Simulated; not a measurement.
The volume per atom in a series of structures.

Cell A: H3CBr (Pnma), 20 atoms in the cell; this is a structure built by hand that this text hasn't matched to a measured one, k-point mesh 8×5×4 on the run's own vectors.
```yaml
crystal:
  lattice:
    - [4.55930, 0.00000, 0.00000]
    - [0.00000, 6.47087, 0.00000]
    - [0.00000, 0.00000, 9.01711]
  atoms:
    - { symbol: C, position: [0.63764, 0.75000, 0.91052] }
    - { symbol: Br, position: [0.85378, 0.75000, 0.09839] }
    - { symbol: H, position: [0.40432, 0.75000, 0.93796] }
    - { symbol: H, position: [0.70096, 0.89001, 0.85092] }
    - { symbol: H, position: [0.70096, 0.60999, 0.85092] }
    - { symbol: C, position: [0.86236, 0.25000, 0.41052] }
    - { symbol: Br, position: [0.64622, 0.25000, 0.59839] }
    - { symbol: H, position: [0.09568, 0.25000, 0.43796] }
    - { symbol: H, position: [0.79904, 0.39001, 0.35092] }
    - { symbol: H, position: [0.79904, 0.10999, 0.35092] }
    - { symbol: C, position: [0.36236, 0.25000, 0.08948] }
    - { symbol: Br, position: [0.14622, 0.25000, 0.90161] }
    - { symbol: H, position: [0.59568, 0.25000, 0.06204] }
    - { symbol: H, position: [0.29904, 0.39001, 0.14908] }
    - { symbol: H, position: [0.29904, 0.10999, 0.14908] }
    - { symbol: C, position: [0.13764, 0.75000, 0.58948] }
    - { symbol: Br, position: [0.35378, 0.75000, 0.40161] }
    - { symbol: H, position: [0.90432, 0.75000, 0.56204] }
    - { symbol: H, position: [0.20096, 0.60999, 0.64908] }
    - { symbol: H, position: [0.20096, 0.89001, 0.64908] }
```

Cell B: H3CI (Pnma), 20 atoms in the cell; this is a structure built by hand that this text hasn't matched to a measured one, k-point mesh 7×5×4 on the run's own vectors.
```yaml
crystal:
  lattice:
    - [4.61057, 0.00000, 0.00000]
    - [0.00000, 6.84433, 0.00000]
    - [0.00000, 0.00000, 9.70060]
  atoms:
    - { symbol: C, position: [0.63937, 0.75000, 0.89892] }
    - { symbol: I, position: [0.84914, 0.75000, 0.09725] }
    - { symbol: H, position: [0.40603, 0.75000, 0.91808] }
    - { symbol: H, position: [0.70937, 0.88261, 0.84578] }
    - { symbol: H, position: [0.70937, 0.61739, 0.84578] }
    - { symbol: C, position: [0.86063, 0.25000, 0.39892] }
    - { symbol: I, position: [0.65086, 0.25000, 0.59725] }
    - { symbol: H, position: [0.09397, 0.25000, 0.41808] }
    - { symbol: H, position: [0.79063, 0.38261, 0.34578] }
    - { symbol: H, position: [0.79063, 0.11739, 0.34578] }
    - { symbol: C, position: [0.36063, 0.25000, 0.10108] }
    - { symbol: I, position: [0.15086, 0.25000, 0.90275] }
    - { symbol: H, position: [0.59397, 0.25000, 0.08192] }
    - { symbol: H, position: [0.29063, 0.38261, 0.15422] }
    - { symbol: H, position: [0.29063, 0.11739, 0.15422] }
    - { symbol: C, position: [0.13937, 0.75000, 0.60108] }
    - { symbol: I, position: [0.34914, 0.75000, 0.40275] }
    - { symbol: H, position: [0.90603, 0.75000, 0.58192] }
    - { symbol: H, position: [0.20937, 0.61739, 0.65422] }
    - { symbol: H, position: [0.20937, 0.88261, 0.65422] }
```

Computed with an electronic-structure code (plane waves, PAW), the program's default PAW set. Each column's cells are at rest at that level. The structures are the rest points that the relaxations reached, not proven lowest. Larger cells are relaxed from a start prepared with the learned potential CHGNet, on a coarser mesh till forces fall under 0.03 eV/Å, which some starts already meet. The meshes named are those of the closing points.

Values (Å³):

| cell | PBE+D3(BJ) | r2SCAN+D4 (own geometry) |
|---|---|---|
| A | 13.30 | 13.18 |
| B | 15.31 | 15.61 |

With PBE+D3(BJ) the value of B exceeds that of A by 2.01 Å³. With r2SCAN+D4 (own geometry) the value of B exceeds that of A by 2.43 Å³.

The program is a first-principles code.
